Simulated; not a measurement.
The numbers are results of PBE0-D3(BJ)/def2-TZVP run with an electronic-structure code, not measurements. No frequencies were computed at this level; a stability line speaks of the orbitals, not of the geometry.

Input:
```yaml
crystal:
  periodic: [false, false, false]
  atoms:
    - { symbol: C, position_ang: [1.438007, -0.209876, -0.2574] }
    - { symbol: C, position_ang: [0.343383, 0.411315, 0.204954] }
    - { symbol: C, position_ang: [-0.962218, -0.031454, 0.072714] }
    - { symbol: H, position_ang: [1.658441, -1.104225, -0.793328] }
    - { symbol: H, position_ang: [0.488101, 1.349952, 0.733668] }
    - { symbol: H, position_ang: [-1.185104, -0.950633, -0.437993] }
    - { symbol: H, position_ang: [-1.780609, 0.534919, 0.477386] }
basis:
  gaussian: { orbitals: def2-tzvp }
hamiltonian:
  xc: pbe0
  dispersion: d3bj
relax:
  max_steps: 150
magnetization:
  spin_polarized: true
  initial_magnetization: 2
```

Output:

```
Functional definition: PBE0
716 factors; their error is unknown
mean field evaluation 1: about -3163.9373 eV, gradient 3.3e1 eV
mean field evaluation 2: about -3162.8070 eV, gradient 3.5e1 eV
mean field evaluation 4: about -3169.2808 eV, gradient 2.6e0 eV
mean field evaluation 8: about -3169.3253 eV, gradient 1.3e-1 eV
mean field evaluation 16: about -3169.3206 eV, gradient 1.3e-4 eV
mean field -3169.32063487 eV, -116.4703850889 hartree, gradient 1.3e-5 eV, S^2 2.049991; 0 other end points of the search recorded, 0 dependent functions left out
reference -3169.32066110 eV, -116.4703860527 hartree; 12, 10 occupied and 105, 107 virtual orbitals, 716 factors
relax step   1: F+E_penalty+E_count = -3169.40431426 eV  Δ(F+E_penalty+E_count) = +0.000e0 eV  max|allowed force component| = 7.153e-1 eV/Å  Δτ_max = 0.0000 Å  (31 SCF iters, accepted)
these checks for a lower state are left out or cut short: starts, cluster_reference, orbital_swaps, neighbouring_geometries, increment
716 factors; their error is unknown
mean field -3169.33384534 eV, -116.4708705646 hartree, gradient 1.4e-5 eV, S^2 2.051203; 0 other end points of the search recorded, 0 dependent functions left out
reference -3169.33387160 eV, -116.4708715297 hartree; 12, 10 occupied and 105, 107 virtual orbitals, 716 factors
relax step   2: F+E_penalty+E_count = -3169.41737650 eV  Δ(F+E_penalty+E_count) = -1.306e-2 eV  max|allowed force component| = 4.096e-1 eV/Å  Δτ_max = 0.0147 Å  (35 SCF iters, accepted)
these checks for a lower state are left out or cut short: starts, cluster_reference, orbital_swaps, neighbouring_geometries, increment
716 factors; their error is unknown
mean field evaluation 32: about -3169.3363 eV, gradient 1.3e-5 eV
mean field -3169.33626137 eV, -116.4709593522 hartree, gradient 1.3e-5 eV, S^2 2.051404; 0 other end points of the search recorded, 0 dependent functions left out
reference -3169.33628765 eV, -116.4709603179 hartree; 12, 10 occupied and 105, 107 virtual orbitals, 716 factors
relax step   3: F+E_penalty+E_count = -3169.41975928 eV  Δ(F+E_penalty+E_count) = -2.383e-3 eV  max|allowed force component| = 1.015e-1 eV/Å  Δτ_max = 0.0060 Å  (35 SCF iters, accepted)
these checks for a lower state are left out or cut short: starts, cluster_reference, orbital_swaps, neighbouring_geometries, increment
716 factors; their error is unknown
mean field -3169.33644296 eV, -116.4709660254 hartree, gradient 8.1e-6 eV, S^2 2.051313; 0 other end points of the search recorded, 0 dependent functions left out
reference -3169.33646924 eV, -116.4709669913 hartree; 12, 10 occupied and 105, 107 virtual orbitals, 716 factors
relax step   4: F+E_penalty+E_count = -3169.41999672 eV  Δ(F+E_penalty+E_count) = -2.374e-4 eV  max|allowed force component| = 1.651e-2 eV/Å  Δτ_max = 0.0143 Å  (36 SCF iters, accepted)
these checks for a lower state are left out or cut short: starts, cluster_reference, orbital_swaps, neighbouring_geometries, increment
716 factors; their error is unknown
mean field -3169.33647172 eV, -116.4709670821 hartree, gradient 8.3e-6 eV, S^2 2.051245; 0 other end points of the search recorded, 0 dependent functions left out
reference -3169.33649800 eV, -116.4709680479 hartree; 12, 10 occupied and 105, 107 virtual orbitals, 716 factors
relax step   5: F+E_penalty+E_count = -3169.42002838 eV  Δ(F+E_penalty+E_count) = -3.165e-5 eV  max|allowed force component| = 9.674e-3 eV/Å  Δτ_max = 0.0035 Å  (36 SCF iters, accepted)
716 factors; their error is unknown
mean field evaluation 64: about -3169.3362 eV, gradient 2.8e-1 eV
mean field -3169.33647172 eV, -116.4709670821 hartree, gradient 8.3e-6 eV, S^2 2.051245; 1 other end points of the search recorded, 0 dependent functions left out
reference -3169.33649800 eV, -116.4709680479 hartree; 12, 10 occupied and 105, 107 virtual orbitals, 716 factors
Total energy: -3169.42005466 eV, -116.4740386986 hartree
Atom 0 at     1.446748    -0.210046    -0.259045 Å, force     0.009674    -0.004620     0.005701 eV/Å
Atom 1 at     0.337044     0.422490     0.212655 Å, force    -0.001165    -0.000841    -0.004487 eV/Å
Atom 2 at    -0.959429    -0.030237     0.073032 Å, force    -0.002322     0.001450     0.002911 eV/Å
Atom 3 at     1.653367    -1.120449    -0.803332 Å, force    -0.001403     0.002186    -0.001822 eV/Å
Atom 4 at     0.490780     1.362663     0.742251 Å, force    -0.002733     0.000294    -0.003723 eV/Å
Atom 5 at    -1.177784    -0.958594    -0.440861 Å, force    -0.000847     0.004742    -0.000954 eV/Å
Atom 6 at    -1.790726     0.534171     0.475302 Å, force    -0.001205    -0.003210     0.002374 eV/Å
Dipole moment:    -0.123086    -0.052252    -0.018323 e Å
```

Cost: roughly 16 core-seconds.
